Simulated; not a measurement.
We consider rock-salt SrS, described by LC-ωPBE (plane waves, PAW).

Numerical settings: plane-wave cutoff 460 eV, 8×8×8 k mesh, Fermi–Dirac smearing 0.01 eV, scalar-relativistic PAW data made under PBE.

Response to compression and expansion:

```csv
V (Å³/atom),P (GPa),direct gap at Γ (eV),smallest gap on the k mesh (eV)
25.876,3.10,9.965,8.180
26.724,1.06,9.751,8.257
27.238,-0.02,9.628,8.299
27.919,-1.29,9.471,8.349
28.600,-2.41,9.321,8.393
```

The fundamental gap (8.30 eV at the equilibrium volume, on the SCF mesh) lies elsewhere than Γ–Γ.

Spin–orbit coupling is not included.
